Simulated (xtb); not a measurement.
# BPH6 (SMILES [BH3-][PH3+]): a chain of runs

Wanted: a geometry optimisation (GFN1-xTB), then the harmonic vibrations, then the harmonic vibrations of BPH6. 

Program for the calculation: xtb 6.7.1 later snapshot.

## 1. The system as given

The species is BPH6 (8 atoms), meant as a singlet with charge 0. SMILES: `[BH3-][PH3+]`. Geometry: relaxed at PBE0-D4/def2-TZVP. The run starts from this shape.

Bond lengths: B1–P2 1.910 Å, B1–H3 1.209 Å, B1–H4 1.209 Å, B1–H5 1.209 Å, P2–H6 1.408 Å, P2–H7 1.409 Å, P2–H8 1.408 Å. Some angles: B1–P2–H6 118.0°, B1–P2–H7 118.1°, B1–P2–H8 118.0°, P2–B1–H3 103.8°, P2–B1–H4 103.8°, P2–B1–H5 103.8°, H6–P2–H7 99.7°, H6–P2–H8 99.7°, H7–P2–H8 99.7°, H3–B1–H4 114.5°.

## 2. A structure relaxation at GFN1-xTB (run 1)

mol.coord

```
$coord
     -1.050876697904      0.429345775515     -1.727209677908  b
      0.819952165475     -0.343174264232      1.261770133413  p
     -3.200062219441      0.648365033359     -0.982846557418  h
     -0.695041268637     -1.379878016202     -3.076474130891  h
     -0.104879799917      2.370094505506     -2.475352250647  h
      0.791417300993      1.428066032380      3.248061263007  h
      3.445159697805     -0.718662845195      1.033869162783  h
      0.168563570317     -2.542059582847      2.612735339908  h
$end
```

Command:

```
$ xtb mol.coord --gfn 1 --opt vtight > mol.out 2> xtb.err
```

Output:

```text
* xtb version 6.7.1
[...]
          :  # basis functions                  26          :
[...]
          :  # electrons                        14          :
[...]
          :  Hamiltonian                  GFN1-xTB          :
[...]
          :  net charge                          0          :
          :  unpaired electrons                  0          :
[...]
   *** convergence criteria satisfied after 11 iterations ***
[...]
   *** GEOMETRY OPTIMIZATION CONVERGED AFTER 7 ITERATIONS ***
[...]
   *** convergence criteria satisfied after 3 iterations ***
[...]
         ::                     SUMMARY                     ::
         :::::::::::::::::::::::::::::::::::::::::::::::::::::
         :: total energy              -7.227328052925 Eh    ::
         :: gradient norm              0.000029765261 Eh/a0 ::
         :: HOMO-LUMO gap              6.456846558197 eV    ::
         ::.................................................::
         :: SCC energy                -7.297549645776 Eh    ::
         :: -> electrostatic           0.009289967202 Eh    ::
         :: repulsion energy           0.072068069453 Eh    ::
         :: dispersion energy         -0.001846476602 Eh    ::
         :: halogen bond corr.         0.000000000000 Eh    ::
         :: add. restraining           0.000000000000 Eh    ::
         :: total charge               0.000000000000 e     ::
         :::::::::::::::::::::::::::::::::::::::::::::::::::::
[...]
         7        2.0000           -0.4282312             -11.6528 (HOMO)
         8                         -0.1909464              -5.1959 (LUMO)
[...]
     #   Z sym  total        # sym  WBO       # sym  WBO       # sym  WBO
 ---------------------------------------------------------------------------
     1   5      3.607 --     4      0.909     5      0.909     3      0.909
                             2      0.777
     2  15      3.778 --     8      0.929     7      0.929     6      0.929
                             1      0.777
     3   1      0.993 --     1      0.909
     4   1      0.993 --     1      0.909
     5   1      0.993 --     1      0.909
     6   1      0.995 --     2      0.929
     7   1      0.995 --     2      0.929
     8   1      0.995 --     2      0.929
 ---------------------------------------------------------------------------
[...]
          | TOTAL ENERGY               -7.227328052925 Eh   |
          | GRADIENT NORM               0.000029765261 Eh/α |
          | HOMO-LUMO GAP               6.456846558197 eV   |
           -------------------------------------------------
[...]
```

Standard error:

```text
normal termination of xtb
```

Run time: 0.046 s. Hardware: 1 thread of Arm Neoverse V1, shared host.

The path in brief:

| step | energy from the first frame kept (eV) |
| --- | --- |
| 0 | 0.0000 |
| 1 | -0.0489 |
| 2 | -0.0597 |
| 3 | -0.0610 |
| 4 | -0.0613 |
| 5 | -0.0613 |
| 6 | -0.0613 |

After the run. Bond lengths: B1–P2 1.959 Å, B1–H3 1.201 Å, B1–H4 1.201 Å, B1–H5 1.201 Å, P2–H6 1.377 Å, P2–H7 1.377 Å, P2–H8 1.377 Å. Some angles: B1–P2–H6 119.6°, B1–P2–H7 119.6°, B1–P2–H8 119.6°, P2–B1–H3 104.5°, P2–B1–H4 104.5°, P2–B1–H5 104.5°, H6–P2–H7 97.7°, H6–P2–H8 97.7°, H7–P2–H8 97.7°, H3–B1–H4 114.0°.

## 3. The harmonic vibrations at GFN1-xTB (run 2)

mol.coord

```
$coord
     -1.077030507469      0.440306187038     -1.768840344433  b
      0.841816296737     -0.352150463324      1.297051320159  p
     -3.219016172471      0.662594671078     -1.055147478946  h
     -0.738259305108     -1.345201541815     -3.126816434851  h
     -0.154863055913      2.367392197147     -2.532251904260  h
      0.855781372798      1.336678876993      3.275443394553  h
      3.410634401508     -0.730870475960      1.141999291634  h
      0.255169718608     -2.486652812873      2.663096541129  h
$end
```

Command:

```
$ xtb mol.coord --gfn1 --hess > xtb.out 2> xtb.err
```

Output:

```text
* xtb version 6.7.1
[...]
          :  # basis functions                  26          :
[...]
          :  # electrons                        14          :
[...]
          :  Hamiltonian                  GFN1-xTB          :
[...]
          :  net charge                          0          :
          :  unpaired electrons                  0          :
[...]
   *** convergence criteria satisfied after 11 iterations ***
[...]
         ::                     SUMMARY                     ::
         :::::::::::::::::::::::::::::::::::::::::::::::::::::
         :: total energy              -7.227328053060 Eh    ::
         :: gradient norm              0.000027054443 Eh/a0 ::
         :: HOMO-LUMO gap              6.456834845631 eV    ::
         ::.................................................::
         :: SCC energy                -7.297550004050 Eh    ::
         :: -> electrostatic           0.009290032162 Eh    ::
         :: repulsion energy           0.072068426992 Eh    ::
         :: dispersion energy         -0.001846476002 Eh    ::
         :: halogen bond corr.         0.000000000000 Eh    ::
         :: add. restraining           0.000000000000 Eh    ::
         :: total charge               0.000000000000 e     ::
         :::::::::::::::::::::::::::::::::::::::::::::::::::::
[...]
         7        2.0000           -0.4282309             -11.6528 (HOMO)
         8                         -0.1909465              -5.1959 (LUMO)
[...]
     #   Z sym  total        # sym  WBO       # sym  WBO       # sym  WBO
 ---------------------------------------------------------------------------
     1   5      3.607 --     4      0.909     3      0.909     5      0.909
                             2      0.777
     2  15      3.778 --     8      0.929     7      0.929     6      0.929
                             1      0.777
     3   1      0.993 --     1      0.909
     4   1      0.993 --     1      0.909
     5   1      0.993 --     1      0.909
     6   1      0.995 --     2      0.929
     7   1      0.995 --     2      0.929
     8   1      0.995 --     2      0.929
 ---------------------------------------------------------------------------
[...]
 projected vibrational frequencies (cm⁻¹)
eigval :       -0.00    -0.00    -0.00     0.00     0.00     0.00
eigval :      213.27   345.76   345.78   540.16   816.94   816.95
eigval :     1026.27  1130.36  1151.65  1151.66  1201.27  1201.29
eigval :     2367.10  2425.45  2428.19  2428.24  2450.59  2450.62
 reduced masses (amu)
    1:      1.60    2:      2.06    3:      4.52    4:      2.71    5:      4.30    6:      2.65
    7:      1.01    8:      1.07    9:      1.07   10:      5.01   11:      1.28   12:      1.28
   13:      1.12   14:      1.13   15:      1.02   16:      1.02   17:      1.06   18:      1.06
[...]
         ::                  THERMODYNAMIC                  ::
         :::::::::::::::::::::::::::::::::::::::::::::::::::::
         :: total free energy          -7.195670448583 Eh   ::
         ::.................................................::
         :: total energy               -7.227328053061 Eh   ::
         :: zero point energy           0.055795836703 Eh   ::
         :: G(RRHO) w/o ZPVE           -0.024138232226 Eh   ::
         :: G(RRHO) contrib.            0.031657604478 Eh   ::
         :::::::::::::::::::::::::::::::::::::::::::::::::::::
[...]
          | TOTAL ENERGY               -7.227328053061 Eh   |
          | TOTAL ENTHALPY             -7.166009971186 Eh   |
          | TOTAL FREE ENERGY          -7.195670448583 Eh   |
          | GRADIENT NORM               0.000027073739 Eh/α |
[...]
```

Standard error:

```text
normal termination of xtb
```

It also wrote vibspectrum:

```text
$vibrational spectrum
#  mode     symmetry     wave number   IR intensity    selection rules
#                         cm**(-1)      (km*mol⁻¹)        IR
     1                      -0.00         0.00000          -
     2                      -0.00         0.00000          -
     3                      -0.00         0.00000          -
     4                       0.00         0.00000          -
     5                       0.00         0.00000          -
     6                       0.00         0.00000          -
     7        a            213.27         0.00000         NO
     8        a            345.76         2.58867         YES
     9        a            345.78         2.58859         YES
    10        a            540.16         0.96499         YES
    11        a            816.94         1.05579         YES
    12        a            816.95         1.05458         YES
    13        a           1026.27       399.16678         YES
    14        a           1130.36         1.69960         YES
    15        a           1151.65        25.65964         YES
    16        a           1151.66        25.65700         YES
    17        a           1201.27        27.48409         YES
    18        a           1201.29        27.47800         YES
    19        a           2367.10       297.69664         YES
    20        a           2425.45        22.46173         YES
    21        a           2428.19       325.13699         YES
    22        a           2428.24       325.13212         YES
    23        a           2450.59       224.40667         YES
    24        a           2450.62       224.36315         YES
$end
```

Run time: 0.17 s. Hardware: 1 thread of Arm Neoverse V1, shared host.

## 4. Vibrational wavenumbers at GFN1-xTB (run 3)

input.inp

```
$thermo
   temp=273.15,323.15,373.15,423.15
$end
```

struc.tmol

```
$coord
     -1.077030507469      0.440306187038     -1.768840344433  b
      0.841816296737     -0.352150463324      1.297051320159  p
     -3.219016172471      0.662594671078     -1.055147478946  h
     -0.738259305108     -1.345201541815     -3.126816434851  h
     -0.154863055913      2.367392197147     -2.532251904260  h
      0.855781372798      1.336678876993      3.275443394553  h
      3.410634401508     -0.730870475960      1.141999291634  h
      0.255169718608     -2.486652812873      2.663096541129  h
$end
```

Command:

```
$ xtb struc.tmol --hess --input input.inp --gfn 1 | tee struc.out
```

Output:

```text
* xtb version 6.7.1
[...]
          :  # basis functions                  26          :
[...]
          :  # electrons                        14          :
[...]
          :  Hamiltonian                  GFN1-xTB          :
[...]
          :  net charge                          0          :
          :  unpaired electrons                  0          :
[...]
   *** convergence criteria satisfied after 11 iterations ***
[...]
         ::                     SUMMARY                     ::
         :::::::::::::::::::::::::::::::::::::::::::::::::::::
         :: total energy              -7.227328053060 Eh    ::
         :: gradient norm              0.000027054443 Eh/a0 ::
         :: HOMO-LUMO gap              6.456834845631 eV    ::
         ::.................................................::
         :: SCC energy                -7.297550004050 Eh    ::
         :: -> electrostatic           0.009290032162 Eh    ::
         :: repulsion energy           0.072068426992 Eh    ::
         :: dispersion energy         -0.001846476002 Eh    ::
         :: halogen bond corr.         0.000000000000 Eh    ::
         :: add. restraining           0.000000000000 Eh    ::
         :: total charge               0.000000000000 e     ::
         :::::::::::::::::::::::::::::::::::::::::::::::::::::
[...]
         7        2.0000           -0.4282309             -11.6528 (HOMO)
         8                         -0.1909465              -5.1959 (LUMO)
[...]
     #   Z sym  total        # sym  WBO       # sym  WBO       # sym  WBO
 ---------------------------------------------------------------------------
     1   5      3.607 --     4      0.909     3      0.909     5      0.909
                             2      0.777
     2  15      3.778 --     8      0.929     7      0.929     6      0.929
                             1      0.777
     3   1      0.993 --     1      0.909
     4   1      0.993 --     1      0.909
     5   1      0.993 --     1      0.909
     6   1      0.995 --     2      0.929
     7   1      0.995 --     2      0.929
     8   1      0.995 --     2      0.929
 ---------------------------------------------------------------------------
[...]
 projected vibrational frequencies (cm⁻¹)
eigval :       -0.00    -0.00    -0.00     0.00     0.00     0.00
eigval :      213.27   345.76   345.78   540.16   816.94   816.95
eigval :     1026.27  1130.36  1151.65  1151.66  1201.27  1201.29
eigval :     2367.10  2425.45  2428.19  2428.24  2450.59  2450.62
 reduced masses (amu)
    1:      1.60    2:      2.06    3:      4.52    4:      2.71    5:      4.30    6:      2.65
    7:      1.01    8:      1.07    9:      1.07   10:      5.01   11:      1.28   12:      1.28
   13:      1.12   14:      1.13   15:      1.02   16:      1.02   17:      1.06   18:      1.06
[...]
         ::                  THERMODYNAMIC                  ::
         :::::::::::::::::::::::::::::::::::::::::::::::::::::
         :: total free energy          -7.208778276556 Eh   ::
         ::.................................................::
         :: total energy               -7.227328053061 Eh   ::
         :: zero point energy           0.055795836703 Eh   ::
         :: G(RRHO) w/o ZPVE           -0.037246060199 Eh   ::
         :: G(RRHO) contrib.            0.018549776504 Eh   ::
         :::::::::::::::::::::::::::::::::::::::::::::::::::::
[...]
          | TOTAL ENERGY               -7.227328053061 Eh   |
          | TOTAL ENTHALPY             -7.162214979341 Eh   |
          | TOTAL FREE ENERGY          -7.208778276556 Eh   |
          | GRADIENT NORM               0.000027073739 Eh/α |
[...]
```

Standard error:

```text
normal termination of xtb
```

Wall time 0.17 s (1 thread of Arm Neoverse V1, shared host).

## 5. Summary of results

| quantity | value |
| --- | --- |
| run 1, GFN1-xTB: total energy at the end | -7.22733 Eh |
| run 1, GFN1-xTB: dipole moment | 4.30 D |
| run 1, GFN1-xTB: HOMO energy | -11.65 eV |
| run 1, GFN1-xTB: LUMO energy | -5.20 eV |
| run 1, GFN1-xTB: HOMO–LUMO gap | 6.46 eV |
| run 1, GFN1-xTB: dispersion energy | -4.85 kJ/mol |
| run 2, GFN1-xTB: lowest harmonic wavenumber | 213 cm⁻¹ |
| run 2, GFN1-xTB: highest harmonic wavenumber | 2451 cm⁻¹ |
| run 2, GFN1-xTB: zero-point energy | 146.5 kJ/mol |

The optimisation (run 1, GFN1-xTB) took 7 steps and changed the energy by -0.061 eV. All 18 modes (run 2, GFN1-xTB) are real, so the shape is a minimum at this level. All 18 modes (run 3, GFN1-xTB) are real, so the shape is a minimum at this level.
